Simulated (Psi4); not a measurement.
# BNH3F (SMILES NBF) at HF/STO-3G

What is the vertical ionisation energy of BNH3F at HF/STO-3G? 

The calculation is run with Psi4 1.11.

2 further runs of the same task are left out: 2 set aside as unsound or not needed.

### Step 1. The molecule

BNH3F: 6 atoms, total charge 0, spin state singlet. SMILES: `NBF`. The coordinates come from a PBE0-D4/def2-TZVP relaxation.

Bond lengths: N1–B2 1.389 Å, B2–F3 1.337 Å, N1–H4 1.004 Å, N1–H5 1.006 Å, B2–H6 1.196 Å. Angles: N1–B2–F3 119.2°, N1–B2–H6 121.8°, F3–B2–H6 119.0°, B2–N1–H4 122.4°, B2–N1–H5 122.9°, H4–N1–H5 114.6°.

### Step 2. The energy at HF/STO-3G

Input file input.json:

```json
{
 "schema_name": "qcschema_input",
 "schema_version": 1,
 "molecule": {
  "schema_name": "qcschema_molecule",
  "schema_version": 2,
  "symbols": ["N", "B", "F", "H", "H", "H"],
  "geometry": [-0.80577922, 0.19105131, -1.10000958, 0.78555915, -0.28667145, 0.93314676, 0.84414066, 1.34246144, 2.86463583, -0.9218084, -0.96999642, -2.59534986, -1.9313001, 1.72097358, -1.19468486, 2.10836744, -2.11876093, 1.00495635],
  "molecular_charge": 0,
  "molecular_multiplicity": 1,
  "fix_symmetry": "c1"
 },
 "driver": "energy",
 "model": {
  "method": "hf",
  "basis": "STO-3G"
 },
 "keywords": {
  "reference": "rhf",
  "puream": true,
  "e_convergence": 1e-09,
  "d_convergence": 1e-08,
  "scf_type": "pk"
 }
}
```

Run with:

```console
$ psi4 --qcschema input.json -n 1 --memory 1600MB
```

stdout, cut to the lines that bear on the results:

```text
[...]
  Running in c1 symmetry.
[...]
  Nuclear repulsion =   65.180622408729860
[...]
  Multiplicity = 1
[...]
  Nalpha       = 12
  Nbeta        = 12
[...]
    Number of basis functions: 18
[...]
   @RHF iter   1:  -177.93752256729567   -1.89353e+00   1.36152e-02 ADIIS/DIIS
[...]
   @RHF iter  10:  -177.98506016501062   -1.70530e-12   6.93737e-09 DIIS
[...]
    Orbital Energies [Eh]
    ---------------------
    Doubly Occupied:
       1A    -25.911147     2A    -15.319039     3A     -7.431887
       4A     -1.472656     5A     -1.097631     6A     -0.659231
       7A     -0.636111     8A     -0.562236     9A     -0.498201
      10A     -0.494581    11A     -0.401462    12A     -0.357356
[...]
  @RHF Final Energy:  -177.98506016501062
   => Energetics <=
    Nuclear Repulsion Energy =             65.1806224087298602
    One-Electron Energy =                -376.6482862263594598
    Two-Electron Energy =                 133.4826036526189910
    Total Energy =                       -177.9850601650106228
[...]
 Multipole Moments:
 ------------------------------------------------------------------------------------
     Multipole            Electronic (a.u.)      Nuclear  (a.u.)        Total (a.u.)
 ------------------------------------------------------------------------------------
 L = 1.  Multiply by 2.5417464519 to convert [e a0] to [Debye]
 Dipole X            :          0.9470524           -1.3159375           -0.3688852
 Dipole Y            :          1.4398688           -1.4470758           -0.0072070
 Dipole Z            :          3.1540955           -3.7581444           -0.6040489
 Magnitude           :                                                    0.7078158
[...]
```

The result, in JSON:

```text
{
 "driver": "energy",
 "model": {
  "method": "hf",
  "basis": "STO-3G"
 },
 "success": true,
 "return_result": -177.98506016501062,
 "properties": {
  "calcinfo_nbasis": 18,
  "calcinfo_nmo": 18,
  "calcinfo_nalpha": 12,
  "calcinfo_nbeta": 12,
  "calcinfo_natom": 6,
  "nuclear_repulsion_energy": 65.18062240872986,
  "return_energy": -177.98506016501062,
  "scf_one_electron_energy": -376.64828622635946,
  "scf_two_electron_energy": 133.482603652619,
  "scf_dipole_moment": [-0.3688851576302401, -0.007207021813243397, -0.6040488621416684],
  "scf_total_energy": -177.98506016501062,
  "scf_iterations": 10
 }
}
```

Wall time 1.9 s (1 thread of Intel Xeon Platinum 8259CL at 2.50GHz (Skylake/Cascade Lake), shared host); peak memory 0.18 GiB.

### Step 3. The doublet cation: energy and forces at UHF/STO-3G

Input file job.inp:

```
memory 1600 mb

molecule mol {
  1 2
  N     -0.426400     0.101100    -0.582100
  B      0.415700    -0.151700     0.493800
  F      0.446700     0.710400     1.515900
  H     -0.487800    -0.513300    -1.373400
  H     -1.022000     0.910700    -0.632200
  H      1.115700    -1.121200     0.531800
  symmetry c1
  no_reorient
  no_com
}

set {
  basis         STO-3G
  reference     uhf
  puream        true
  e_convergence 1e-09
  d_convergence 1e-08
  scf_type      pk
  maxiter       200
}

E, wfn = gradient("scf", return_wfn=True)
oeprop(wfn, "WIBERG_LOWDIN_INDICES", "QUADRUPOLE", "DIPOLE")
print_variables()
```

Run with:

```console
$ psi4 -i job.inp -o job.out -n 1
```

job.out, cut to the lines that bear on the results:

```text
[...]
  Running in c1 symmetry.
[...]
  Nuclear repulsion =   65.180622369518204
[...]
  Multiplicity = 2
[...]
  Nalpha       = 12
  Nbeta        = 11
[...]
    Number of basis functions: 18
[...]
   @UHF iter   1:  -177.58789091374007   -1.54390e+00   2.07294e-02 ADIIS/DIIS
[...]
   @UHF iter  14:  -177.69885212721971   -1.19371e-12   9.72170e-09 DIIS
[...]
   @S^2 Observed:                7.711334000E-01
[...]
  @UHF Final Energy:  -177.69885212721971
   => Energetics <=
    Nuclear Repulsion Energy =             65.1806223695182041
    One-Electron Energy =                -367.7769210925747529
    Two-Electron Energy =                 124.8974465958367972
    Total Energy =                       -177.6988521272197090
  UHF NO Occupations:
  HONO-2 :   10  A 1.9976846
  HONO-1 :   11  A 1.9936116
[...]
  -Total Gradient:
     Atom            X                  Y                   Z
    ------   -----------------  -----------------  -----------------
       1        0.049655121523    -0.020533913169     0.057089267670
       2       -0.113010179523     0.006935958364    -0.174790218228
       3        0.010003539040     0.037266560261     0.058176676132
       4        0.004357608275     0.033313969102     0.044573444210
       5        0.033270932968    -0.042683663435     0.005671294766
       6        0.015722977716    -0.014298911123     0.009279535447
[...]
 Multipole Moments:
 ------------------------------------------------------------------------------------
     Multipole            Electronic (a.u.)      Nuclear  (a.u.)        Total (a.u.)
 ------------------------------------------------------------------------------------
 L = 1.  Multiply by 2.5417464519 to convert [e a0] to [Debye]
 Dipole X            :         -5.8958449            5.1398661           -0.7559788
 Dipole Y            :        -10.4415857           10.6183711            0.1767854
 Dipole Z            :        -20.9976915           19.9623109           -1.0353806
 Magnitude           :                                                    1.2941291
 L = 2.  Multiply by 1.3450342976 to convert [e a0^2] to [Debye ang]
 Quadrupole XX       :        -32.1566751           23.0685021           -9.0881730
 Quadrupole XY       :         -1.6619852            1.0987413           -0.5632439
[...]
```

Run time: 2 s. Hardware: 1 thread of Intel Xeon Platinum 8259CL at 2.50GHz (Skylake/Cascade Lake), shared host; peak memory 0.18 GiB.

### Step 4. Outcome

At HF/STO-3G:

| quantity | value |
| --- | --- |
| singlet BNH3F: total energy | -177.98506 Eh |
| singlet BNH3F: dipole moment | 1.80 D |
| singlet BNH3F: HOMO energy | -9.72 eV |
| singlet BNH3F: LUMO energy | 9.78 eV |
| singlet BNH3F: HOMO–LUMO gap | 19.51 eV |
| doublet cation: total energy | -177.69885 Eh |
| doublet cation: HOMO energy (highest over α and β) | -19.13 eV |
| doublet cation: LUMO energy (lowest over α and β) | -6.19 eV |
| doublet cation: ⟨S²⟩ | 0.771 |
| doublet cation: largest force on an atom | 10.709 eV/Å |
| vertical ionisation energy (to the doublet cation) | 7.788 eV |

**Reading.** Removing an electron at fixed nuclei costs 7.79 eV (180 kcal/mol). The negative HOMO energy of the first species, 9.72 eV, lies 1.94 eV above that difference. In a minimal basis such a difference can be off by several eV, whatever the method.
